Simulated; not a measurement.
Spin states of O2S (O=S=O). Each multiplicity (1, 3) was relaxed separately from this start (or a copy with other small noise):

```xyz
3

O     -1.1555     0.2468    -0.0235
S     -0.0161    -0.4444     0.0170
O      1.1716     0.1976     0.0065
```

Charge 0. Energies are electronic, without zero-point terms. Only these multiplicities were tried. The multiplicity alone is fixed; the spatial state is the one that the search reached.

**Question.** Which multiplicity is lowest with r2SCANh/def2-TZVP (unrestricted), and by how much?

**Answer.** Singlet < triplet. The singlet lies lowest; the triplet follows 62.7 kcal/mol above it.

```csv
state,ΔE (kcal/mol),<S²>,point group,bonding,Hessian
singlet,0.0,0.00,C2v,same bonds,minimum
triplet,62.7,2.02,C2v,same bonds,minimum
```

- singlet: Bond lengths (Å): O1–S2 1.434, S2–O3 1.434; angles (°): O1–S2–O3 118.8.
- triplet: Bonds (Å): O1–S2 1.489, S2–O3 1.489; angles (°): O1–S2–O3 126.7.
